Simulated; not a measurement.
Lattice constants (Å) in related cells

A. TiO2 (rutile, P4₂/mnm)
B. VO2 (rutile, P4₂/mnm), parallel moments
C. CrO2 (rutile, P4₂/mnm), parallel moments

Plane-wave PAW calculations with the program, its PAW set soft_1. Each column's cells are at rest at that level. No structure search was made; lower ones may exist. The d electrons get no Hubbard U. Distinct lengths of the conventional cell; for sheets those of the run's cell.

| system | PBE | r2SCAN (own geometry) |
|---|---|---|
| A | 4.644, 2.964 | 4.597, 2.954 |
| B | 4.584, 2.839 | 4.542, 2.832 |
| C | 4.445, 2.921 | 4.405, 2.913 |

With PBE the first length is lowest for C and highest for A. With r2SCAN (own geometry) the first length is lowest for C and highest for A.
